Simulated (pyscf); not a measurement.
`[O]=[Sn]([OH])[OH]` + `[H]` [doublet] → `[O]=[Sn][OH]` [doublet] + `[OH2]`, a substitution at O (doublet surface; O–Sn broken, H–O formed). PySCF, gas phase, ωB97X-D3(BJ)/def2-SVP geometries. Energies in kcal/mol from the separated reactants.

Small-basis levels: PySCF, no dispersion term, spherical d functions. Open shells are spin-unrestricted. 

Q: In single points SVWN5/6-31G*+LANL2DZ puts the saddle at -8.2 kcal/mol and the reaction energy at -29.5 kcal/mol. Should these be trusted to within a few kcal/mol? Compare with ωB97M-D3(BJ)/def2-TZVP.

A: ωB97M-D3(BJ)/def2-TZVP gives ΔE‡ = 8.1 kcal/mol and ΔE = -51.4 kcal/mol. SVWN5/6-31G*+LANL2DZ lies 16.3 kcal/mol under it in the barrier and 22.0 kcal/mol over it in the reaction energy, so on this step it does not hold to within 3.0 kcal/mol. At SVWN5/6-31G*+LANL2DZ this geometry lies under one side, so its ΔE‡ may be no barrier of that level. ωB97M-D3(BJ)/def2-TZVP has limits of its own. On the product side the descent ends in a complex (not fully relaxed), 6.1 kcal/mol under the separated species and 63.9 kcal/mol under the saddle at ωB97X-D3(BJ)/def2-TZVP. One saddle was located; it need not be the lowest between these sides. The angle at the attacked O is 151°. Sn carries the def2 core potential at the def2 levels and LANL2DZ at the SVWN5 level, without spin-orbit coupling.
